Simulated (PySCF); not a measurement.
# AlH (SMILES [AlH]): TPSS/def2-TZVPPD

What is the vertical ionisation energy of AlH at TPSS/def2-TZVPPD? 

Program for the calculation: PySCF 2.14.0.

5 further runs of the same task are left out: 1 that didn't finish, 4 set aside as unsound or not needed. Runs told in other sessions of the task aren't counted.

### Step 1. The structure to begin with

The species is AlH (2 atoms), meant as a singlet with charge 0. As SMILES, `[AlH]`. Geometry: a GFN2-xTB relaxation, a rough one for these elements and not checked as a minimum.

Bond lengths: Al1–H2 1.613 Å.

### Step 2. A single-point energy at TPSS/def2-TZVPPD

Input file mol.xyz:

```xyz
2

Al     0.000000     0.000000     0.000000
H      0.000000     0.000000     1.613470
```

Input file run.py:

```python
from pyscf import gto, dft

mol = gto.M(
    atom='mol.xyz',
    basis='def2-tzvppd',
    verbose=3,
    max_memory=1860,
)

myscf = dft.RKS(mol)
myscf.xc = 'tpss'
myscf.conv_tol = 1e-10
myscf.grids.level = 5
myscf.kernel()
if not myscf.converged:
    myscf = myscf.newton().run(myscf.mo_coeff, myscf.mo_occ)

energy = myscf.e_tot
print(f'total energy: {energy:.8f} hartree')
```

The run is started by

```console
$ OMP_NUM_THREADS=1 python run.py
```

Log:

```text
converged SCF energy = -242.998063075634
total energy: -242.99806308 hartree
```

Wall time 4.5 s (1 thread of Arm Neoverse V2, shared host); peak memory 0.33 GiB.

### Step 3. The doublet cation at the same level

Input file input.py:

```python
from pyscf import gto, dft

system = gto.M(
    atom=[
    ('Al', (0.000000, 0.000000, 0.000000)),
    ('H', (0.000000, 0.000000, 1.613470)),
],
    spin=1,
    charge=1,
    basis='def2-tzvppd',
    verbose=3,
    max_memory=1860,
)

mf = dft.UKS(system, xc='tpss')
mf.conv_tol = 1e-10
mf.grids.level = 5
mf.kernel()
if not mf.converged:
    mf = mf.newton().run(mf.mo_coeff, mf.mo_occ)

etot = mf.e_tot
print('E = %.10f Eh' % etot)
```

The run is started by

```console
$ OMP_NUM_THREADS=1 python input.py
```

Log:

```text
WARN: HOMO -0.197876294626688 >= LUMO -0.197876294626692

converged SCF energy = -242.700773013674  <S^2> = 0.75711819  2S+1 = 2.0071056
E = -242.7007730137 Eh
```

Wall time 11 s (1 thread of Arm Neoverse V2, shared host); peak memory 0.34 GiB.

### Step 4. Outcome

At TPSS/def2-TZVPPD:

| quantity | value |
| --- | --- |
| singlet AlH: total energy | -242.99806 Eh |
| singlet AlH: dipole moment | 0.11 D |
| singlet AlH: HOMO energy | -5.01 eV |
| singlet AlH: LUMO energy | -2.42 eV |
| singlet AlH: HOMO–LUMO gap | 2.59 eV |
| doublet cation: total energy | -242.70077 Eh |
| doublet cation: HOMO energy (highest over α and β) | -13.25 eV |
| doublet cation: LUMO energy (lowest over α and β) | -11.27 eV |
| doublet cation: ⟨S²⟩ | 0.757 |
| vertical ionisation energy (to the doublet cation) | 8.090 eV |

Removing an electron at fixed nuclei costs 8.09 eV (781 kJ/mol). −ε(HOMO) before ionisation, 5.01 eV, is 3.08 eV below this ionisation energy.
